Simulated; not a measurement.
Input:

Input:
```yaml
crystal:
  periodic: [false, false, false]
  atoms:
    - {symbol: C, position_ang: [-0.01045730, 1.16494198, 0.28083334]}
    - {symbol: C, position_ang: [0.00335542, -1.08563455, 0.35835550]}
    - {symbol: C, position_ang: [0.78119601, 0.05343446, -0.22140404]}
    - {symbol: C, position_ang: [-0.77709543, 0.04331744, -0.23746258]}
    - {symbol: H, position_ang: [-0.01266110, 2.16400671, -0.13473259]}
    - {symbol: H, position_ang: [-0.00706515, -1.19627589, 1.43925234]}
    - {symbol: H, position_ang: [0.01509168, -2.02148969, -0.19091273]}
    - {symbol: H, position_ang: [1.43058472, 0.00791586, -1.08314434]}
    - {symbol: H, position_ang: [-1.40794231, -0.01051293, -1.11239601]}
basis:
  gaussian:
    orbitals: cc-pVTZ
hamiltonian:
  xc: pbe
magnetization: {spin_polarized: true, initial_magnetization: 1}
correlation: {method: rpa, electrons: outside_noble_gas}
```

### Question
What final total energy does it print?

### Answer
-155.29922 Eh (RPA@PBE/cc-pVTZ). The basis has 190 functions.

It need not be the lowest isomer of its formula.
